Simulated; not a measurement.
**Molecular dynamics of C2F, charge -1**

The input (input.yaml):

```yaml
crystal:
  periodic: [false, false, false]
  atoms:
    - { symbol: C, position_ang: [0.529996, 1.107527, 0.413978] }
    - { symbol: C, position_ang: [0.011595, 0.024247, 0.00906] }
    - { symbol: F, position_ang: [-0.54159, -1.131784, -0.423037] }
total_charge: -1
basis:
  gaussian: { orbitals: def2-SVP }
hamiltonian:
  xc: pbe
  dispersion: d4
md:
  timestep: 1.0
  n_steps: 166
  ensemble: nve
  temperature: 500.0
  initial_velocities: maxwell_boltzmann
  seed: 56481
scf:
  lower_state_search: "off"
```

Launched with:

```bash
$ dft run input.yaml --threads 1 --pin off --max-ram 2048MiB --backend cpu --events-out ev --progress --plain --runs-dir out
```

It starts from a relaxed structure.

Output, in part (one step line in 6, the closing report, with atoms numbered from 0):

```
md step     0: t =     0.00 fs  T =   500.0 K  F+E_penalty+E_count = -4778.29772138 eV  E_kin = 0.064630 eV  conserved = -4778.23309138 eV  (16 SCF iters)
md step     6: t =     6.00 fs  T =   340.4 K  F+E_penalty+E_count = -4778.27687676 eV  E_kin = 0.044001 eV  conserved = -4778.23287603 eV  (20 SCF iters)
md step    12: t =    12.00 fs  T =   228.1 K  F+E_penalty+E_count = -4778.26224405 eV  E_kin = 0.029482 eV  conserved = -4778.23276164 eV  (21 SCF iters)
md step    18: t =    18.00 fs  T =   223.0 K  F+E_penalty+E_count = -4778.26175734 eV  E_kin = 0.028819 eV  conserved = -4778.23293818 eV  (22 SCF iters)
md step    24: t =    24.00 fs  T =    67.1 K  F+E_penalty+E_count = -4778.24157484 eV  E_kin = 0.008667 eV  conserved = -4778.23290768 eV  (22 SCF iters)
md step    30: t =    30.00 fs  T =    63.8 K  F+E_penalty+E_count = -4778.24102793 eV  E_kin = 0.008245 eV  conserved = -4778.23278325 eV  (22 SCF iters)
md step    36: t =    36.00 fs  T =   258.2 K  F+E_penalty+E_count = -4778.26626020 eV  E_kin = 0.033379 eV  conserved = -4778.23288108 eV  (22 SCF iters)
md step    42: t =    42.00 fs  T =   308.6 K  F+E_penalty+E_count = -4778.27283120 eV  E_kin = 0.039893 eV  conserved = -4778.23293811 eV  (21 SCF iters)
md step    48: t =    48.00 fs  T =   393.3 K  F+E_penalty+E_count = -4778.28378348 eV  E_kin = 0.050839 eV  conserved = -4778.23294422 eV  (21 SCF iters)
md step    54: t =    54.00 fs  T =   459.4 K  F+E_penalty+E_count = -4778.29228596 eV  E_kin = 0.059382 eV  conserved = -4778.23290395 eV  (20 SCF iters)
md step    60: t =    60.00 fs  T =   263.6 K  F+E_penalty+E_count = -4778.26688380 eV  E_kin = 0.034071 eV  conserved = -4778.23281263 eV  (21 SCF iters)
md step    66: t =    66.00 fs  T =   180.9 K  F+E_penalty+E_count = -4778.25629735 eV  E_kin = 0.023378 eV  conserved = -4778.23291975 eV  (22 SCF iters)
md step    72: t =    72.00 fs  T =   219.5 K  F+E_penalty+E_count = -4778.26130576 eV  E_kin = 0.028369 eV  conserved = -4778.23293656 eV  (22 SCF iters)
md step    78: t =    78.00 fs  T =    81.2 K  F+E_penalty+E_count = -4778.24326918 eV  E_kin = 0.010499 eV  conserved = -4778.23276990 eV  (22 SCF iters)
md step    84: t =    84.00 fs  T =    81.9 K  F+E_penalty+E_count = -4778.24343509 eV  E_kin = 0.010589 eV  conserved = -4778.23284654 eV  (22 SCF iters)
md step    90: t =    90.00 fs  T =   335.1 K  F+E_penalty+E_count = -4778.27640386 eV  E_kin = 0.043312 eV  conserved = -4778.23309195 eV  (21 SCF iters)
md step    96: t =    96.00 fs  T =   303.9 K  F+E_penalty+E_count = -4778.27212895 eV  E_kin = 0.039278 eV  conserved = -4778.23285122 eV  (21 SCF iters)
md step   102: t =   102.00 fs  T =   263.8 K  F+E_penalty+E_count = -4778.26686783 eV  E_kin = 0.034099 eV  conserved = -4778.23276861 eV  (21 SCF iters)
md step   108: t =   108.00 fs  T =   433.9 K  F+E_penalty+E_count = -4778.28912520 eV  E_kin = 0.056082 eV  conserved = -4778.23304277 eV  (21 SCF iters)
md step   114: t =   114.00 fs  T =   388.3 K  F+E_penalty+E_count = -4778.28316021 eV  E_kin = 0.050186 eV  conserved = -4778.23297398 eV  (21 SCF iters)
md step   120: t =   120.00 fs  T =   136.7 K  F+E_penalty+E_count = -4778.25034640 eV  E_kin = 0.017663 eV  conserved = -4778.23268301 eV  (21 SCF iters)
md step   126: t =   126.00 fs  T =   157.1 K  F+E_penalty+E_count = -4778.25320572 eV  E_kin = 0.020311 eV  conserved = -4778.23289472 eV  (22 SCF iters)
md step   132: t =   132.00 fs  T =   169.5 K  F+E_penalty+E_count = -4778.25493189 eV  E_kin = 0.021905 eV  conserved = -4778.23302703 eV  (22 SCF iters)
md step   138: t =   138.00 fs  T =    58.4 K  F+E_penalty+E_count = -4778.24032269 eV  E_kin = 0.007549 eV  conserved = -4778.23277383 eV  (22 SCF iters)
md step   144: t =   144.00 fs  T =   208.1 K  F+E_penalty+E_count = -4778.25971192 eV  E_kin = 0.026899 eV  conserved = -4778.23281294 eV  (22 SCF iters)
md step   150: t =   150.00 fs  T =   427.4 K  F+E_penalty+E_count = -4778.28831065 eV  E_kin = 0.055250 eV  conserved = -4778.23306088 eV  (21 SCF iters)
md step   156: t =   156.00 fs  T =   384.6 K  F+E_penalty+E_count = -4778.28262827 eV  E_kin = 0.049716 eV  conserved = -4778.23291247 eV  (21 SCF iters)
md step   162: t =   162.00 fs  T =   380.8 K  F+E_penalty+E_count = -4778.28203488 eV  E_kin = 0.049224 eV  conserved = -4778.23281132 eV  (21 SCF iters)
md step   166: t =   166.00 fs  T =   420.6 K  F+E_penalty+E_count = -4778.28741832 eV  E_kin = 0.054365 eV  conserved = -4778.23305381 eV  (21 SCF iters)
Total energy: -4778.28743270 eV, -175.5988243122 hartree
Atom 0 at     0.504923     1.119582     0.403957 Å, force     0.151328     0.047320     0.078299 eV/Å
Atom 1 at     0.058287    -0.003828     0.026887 Å, force    -0.260440    -0.003477    -0.123187 eV/Å
Atom 2 at    -0.555258    -1.121656    -0.427972 Å, force     0.109112    -0.043843     0.044888 eV/Å
Dipole moment:    -0.480847    -0.988020    -0.373094 e Å
```

The run went to its last step. The conserved energy stayed within 0.14 meV per atom of its start (net change 0.012 meV per atom), so the integration is sound. The temperature averaged 0.55 of the 500 K drawn at the start: a run that starts near a minimum puts about half its kinetic energy into the potential. A run of 0.17 ps of so small a system gives no equilibrium averages. Limits of this set-up: an anion without diffuse functions, the dipole of an ion depends on the origin.

The same pairs are bonded in the first frame and the last. Pairs count as bonded within 1.25 times the sum of covalent radii (0.12 Å more for H–H).

Last frame:

```xyz
3
Properties=species:S:1:pos:R:3
C 0.505 1.120 0.404
C 0.058 -0.004 0.027
F -0.555 -1.122 -0.428
```

Run time: 57 s on 1 thread of Intel(R) Xeon(R) Platinum 8375C CPU @ 2.90GHz (Ice Lake) (shared host), peak memory 0.1 GiB.
